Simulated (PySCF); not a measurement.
# doublet C2HF+: levels of theory compared

Wanted: a comparison of 3 runs (UHF/3-21G, UM06-2X/cc-pVTZ, USCS-MP2/cc-pVTZ) of doublet C2HF+. 

The calculation is run with PySCF 2.14.0.

1 further run of the same task is left out (set aside as unsound or not needed).

### 1 Starting point

C2HF+ has 4 atoms, charge +1, and is taken as a doublet. As SMILES of the parent species, `C#CF`. Geometry: relaxed at PBE0-D4/def2-TZVP. That shape belongs to the parent species and isn't relaxed for this state.

Bond lengths: C1–C2 1.192 Å, C2–F3 1.270 Å, C1–H4 1.063 Å. Angles: C1–C2–F3 180.0°, C2–C1–H4 180.0°.

### 2 A single-point energy at UHF/3-21G (run 1)

input.py reads:

```python
from pyscf import gto, scf

mol = gto.M(
    atom='C -0.361030 0.453110 -0.290220; C 0.303270 -0.380840 0.243810; F 1.010600 -1.269010 0.812300; H -0.952830 1.196740 -0.765890',
    max_memory=1860,
    charge=1,
    spin=1,
    verbose=3,
    basis='3-21g',
)

mf = scf.UHF(mol)
mf.conv_tol = 1e-10
mf.kernel()
if not mf.converged:
    mf = mf.newton().run(mf.mo_coeff, mf.mo_occ)

e_final = mf.e_tot
print('E = %.10f Eh' % e_final)
```

The run is started by

```bash
$ OMP_NUM_THREADS=1 python input.py
```

Standard output:

```text
converged SCF energy = -174.307460096274  <S^2> = 0.75589884  2S+1 = 2.0058902
E = -174.3074600963 Eh
```

Run time: 0.5 s. Hardware: 1 thread of Arm Neoverse V2, shared host; peak memory 0.1 GiB.

### 3 A single-point energy at UM06-2X/cc-pVTZ (run 2)

input.xyz reads:

```xyz
4
C2HF
C     -0.361030     0.453110    -0.290220
C      0.303270    -0.380840     0.243810
F      1.010600    -1.269010     0.812300
H     -0.952830     1.196740    -0.765890
```

run.py reads:

```python
from pyscf import gto, dft

system = gto.M(
    atom='input.xyz',
    verbose=3,
    spin=1,
    basis='cc-pvtz',
    max_memory=1860,
    charge=1,
)

calc0 = dft.UKS(system)
calc0.xc = 'm06-2x'
calc0.grids.level = 5
calc0.conv_tol = 1e-10
calc0.kernel()
if not calc0.converged:
    calc0 = calc0.newton().run(calc0.mo_coeff, calc0.mo_occ)

e_tot = calc0.e_tot
print('E(%s) = %.9f' % ('M06-2X', e_tot))
```

The run is started by

```bash
$ OMP_NUM_THREADS=1 python run.py
```

Standard output:

```text
converged SCF energy = -176.132238671731  <S^2> = 0.75269765  2S+1 = 2.0026958
E(M06-2X) = -176.132238672
```

It took 55 s on 1 thread of Arm Neoverse V2, shared host; peak memory 0.58 GiB.

### 4 A single-point energy at USCS-MP2/cc-pVTZ (run 3)

calc.py reads:

```python
from pyscf import gto, scf, mp

molecule = gto.M(
    atom='''
C     -0.361030     0.453110    -0.290220
C      0.303270    -0.380840     0.243810
F      1.010600    -1.269010     0.812300
H     -0.952830     1.196740    -0.765890
''',
    spin=1,
    basis='cc-pvtz',
    charge=1,
    max_memory=1860,
    verbose=3,
)

hf = scf.UHF(molecule)
hf.conv_tol = 1e-10
hf.kernel()
if not hf.converged:
    hf = hf.newton().run(hf.mo_coeff, hf.mo_occ)

pt = mp.MP2(hf, frozen=3).run()
e_tot = hf.e_tot + 1.2 * pt.e_corr_os + pt.e_corr_ss / 3
print('E = %.10f Eh' % e_tot)
```

The run is started by

```bash
$ OMP_NUM_THREADS=1 python calc.py
```

Standard output:

```text
converged SCF energy = -175.345888852141  <S^2> = 0.75575862  2S+1 = 2.0057504
E(UMP2) = -175.840468475535  E_corr = -0.494579623393876
E(SCS-UMP2) = -175.831586483679  E_corr = -0.485697631538124
E = -175.8315864837 Eh
```

Wall time 4.2 s (1 thread of Arm Neoverse V2, shared host); peak memory 0.27 GiB.

### 5 Overview of the runs

```
run             level  integration grid  frozen core orbitals  energy (Eh)  HOMO energy (eV)  LUMO energy (eV)   ⟨S²⟩  wall time
  1         UHF/3-21G                 –                     –  -174.307460            -20.80             -9.58  0.756      0.5 s
  2   UM06-2X/cc-pVTZ                 5                     –  -176.132239            -18.65            -12.87  0.753       55 s
  3  USCS-MP2/cc-pVTZ                 –                     3  -175.831586            -20.62             -8.81  0.756      4.2 s
```

### 6 Summary of results

```
                                                         quantity          value
                                              run 3: total energy  -175.83159 Eh
run 3: HOMO energy (Hartree–Fock orbitals) (highest over α and β)      -20.62 eV
 run 3: LUMO energy (Hartree–Fock orbitals) (lowest over α and β)       -8.81 eV
               run 3: correlation energy (3 core orbitals frozen)     -485.7 mEh
                         run 3: ⟨S²⟩ of the reference determinant          0.756
```

All runs together took 59 s, the longest 55 s.
